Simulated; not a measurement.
Gas-phase electronic energies from the program, PBE0-D4/def2-TZVP geometries. CCSD(T)/CBS is the MP2 limit (def2-TZVPP, def2-QZVPP) plus CCSD(T) − MP2 in def2-TZVPP, frozen cores. This one scheme is used for every species. Functionals use def2-TZVPP. B3LYP here is the variant with VWN-RPA as its local correlation; programs differ in this. Each species was taken in one conformer, which may not be the lowest.

Consider the substitution at a C–O bond: `CC(O)(F)C=O` + NH₃ → `CC(N)(F)C=O` + H₂O.

`CC(O)(F)C=O`:

Z-matrix (Å, degrees):
```
C
C 1 1.503
H 1 1.091 2 108.6
H 1 1.091 2 110.1 3 119.1
H 1 1.091 2 110.6 3 -119.7
O 2 1.356 1 111.4 3 -57.0
F 2 1.404 1 107.9 3 64.3
C 2 1.531 1 113.9 3 177.1
H 6 0.970 2 107.4 1 -147.1
O 8 1.198 2 121.3 1 131.4
H 8 1.106 2 116.1 1 -51.0
```

NH₃:

Cartesian coordinates in Å:
```
N 0.245 0.136 0.029
H -0.306 0.170 0.878
H -0.320 0.536 -0.709
H 0.381 -0.842 -0.198
```

`CC(N)(F)C=O`:

```xyz
12

C    -1.011   -0.806   -0.241
C    -0.052    0.332    0.036
N     0.530    0.214    1.320
F    -0.751    1.525   -0.123
C     1.088    0.313   -0.982
O     1.353    1.209   -1.723
H    -1.790   -0.817    0.524
H    -1.483   -0.668   -1.214
H    -0.489   -1.764   -0.223
H    -0.167    0.081    2.041
H     1.104    1.015    1.549
H     1.668   -0.634   -0.963
```

H₂O:

Z-matrix (Å, degrees):
```
O
H 1 0.960
H 1 0.960 2 105.1
```

Question: Is it downhill or uphill in electronic energy at CCSD(T)/CBS, and by how much? (Estimate.)

Answer: The calculation gave: Nearly level: ΔE = +1.7 kJ/mol.

Question: What do these levels give: r2SCAN-D4, PBE0-D4, B3LYP-D4, B2PLYP, HF/def2-TZVPP, CCSD(T)/def2-TZVPP? (Best estimate.)

Answer: the program gave: r2SCAN-D4 9.7, PBE0-D4 5.3, B3LYP-D4 6.5, B2PLYP 7.0, HF/def2-TZVPP 7.1, CCSD(T)/def2-TZVPP 4.4 kJ/mol.

Largest T1 diagnostic among the species: 0.014.

From PBE to PBE0 (25 % exact exchange), in def2-TZVPP and without D4, ΔE moves by −3.3 kJ/mol. The D4 term adds −3.2 kJ/mol with B3LYP and −1.8 kJ/mol with PBE0; it sums over pairs of atoms, weighted by their polarisabilities, and B3LYP, whose exchange is more repulsive, gets the larger term.

Wall-clock times of runs on species here (3 to 12 atoms): PBE0-D4/def2-TZVPP single point (4 runs), 0.2 to 3.2 s each on 2 to 4 threads; B3LYP-D4/def2-TZVPP single point (4 runs), 0.25 to 5.5 s each on 2 to 4 threads; PBE0-D4/def2-TZVP vibrational analysis (2 runs), 0.8 to 7.5 s each on 2 threads; CCSD(T)/def2-QZVPP single point (2 runs), 1.4 to 10 s each on 2 threads; MP2/def2-QZVPP single point (2 runs), 31 to 33 s each on 4 threads; CCSD(T)/def2-TZVPP single point (4 runs), 0.3 s to 5.6 min each on 2 to 4 threads. They ran on various AMD EPYC and Arm Neoverse processors (where recorded). Some hosts were shared with other jobs. The program was a development build.
